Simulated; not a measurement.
A nudged elastic band was laid between two geometries of C2H4OS (8 atoms, charge 0, multiplicity 1).

These are results of an electronic-structure code, RKS PBE-D4/cc-pVDZ, not measurements.

* movable images: 5
* climbing image: yes
* spring: 5.0 eV/Å²
* optimiser: quadratic models (default)
* start path: through a guess of the saddle point
* force threshold: 0.05 eV/Å
* iteration limit: 60
* end points: relaxed

Initial state:

```xyz
8
Properties=species:S:1:pos:R:3
C 0.143 0.968 -0.063
C -0.071 -0.512 -0.195
O -0.064 -1.116 1.012
S -0.294 -1.347 -1.607
H 1.099 1.162 0.466
H -0.662 1.406 0.565
H 0.153 1.455 -1.051
H -0.212 -2.072 0.817
```

Final state:

```xyz
8
Properties=species:S:1:pos:R:3
C 0.172 1.046 -0.041
C 0.126 -0.427 0.307
O 0.550 -0.915 1.334
S -0.684 -1.422 -1.005
H 0.907 1.550 0.613
H -0.830 1.490 0.136
H 0.426 1.204 -1.107
H -0.574 -2.582 -0.292
```

Question: Which bonds break or form, and what moves?

Answer: Bonds broken: O3–H8. Bonds formed: S4–H8.

Question: What energy profile does the band end with?

Answer: The run converged. The highest image is number 3 of 0 to 6, 0.91 eV above the first end and 1.07 eV above the last; the last end lies 0.16 eV below the first. A vibrational analysis at the climbing image gives 2 clearly imaginary modes (1459i, 46i cm⁻¹): a point of higher order, so a lower path passes nearby. The orbitals stay closed-shell, which can raise the energy where a bond breaks towards radicals; this wasn't checked here.

| image | path coordinate (Å) | energy (eV) | O3–H8 (Å) | S4–H8 (Å) |
| --- | --- | --- | --- | --- |
| 0 | 0.00 | 0.00 | 0.99 | 2.53 |
| 1 | 0.38 | 0.00 | 0.99 | 2.51 |
| 2 | 0.75 | 0.28 | 1.04 | 2.07 |
| 3 | 1.13 | 0.91 | 1.37 | 1.65 |
| 4 | 1.62 | 0.18 | 1.98 | 1.39 |
| 5 | 2.11 | -0.15 | 2.52 | 1.37 |
| 6 | 2.60 | -0.16 | 2.59 | 1.37 |

Question: What is the geometry of the highest image?

Answer: 
```xyz
8
Properties=species:S:1:pos:R:3:forces:R:3
C 0.159 1.013 -0.052 0.01 0.00 0.01
C -0.031 -0.470 0.018 -0.01 0.00 -0.01
O 0.124 -1.119 1.113 0.01 -0.01 0.01
S -0.497 -1.529 -1.259 0.00 0.01 0.00
H 1.015 1.305 0.586 0.00 0.00 0.00
H -0.745 1.504 0.365 0.00 0.00 -0.01
H 0.306 1.368 -1.086 0.00 0.00 0.00
H -0.239 -2.129 0.259 0.00 0.00 0.00
```

Run time: 74 s on 1 thread of Intel(R) Xeon(R) 6975P-C (Granite Rapids) (shared host), peak memory 0.13 GiB.
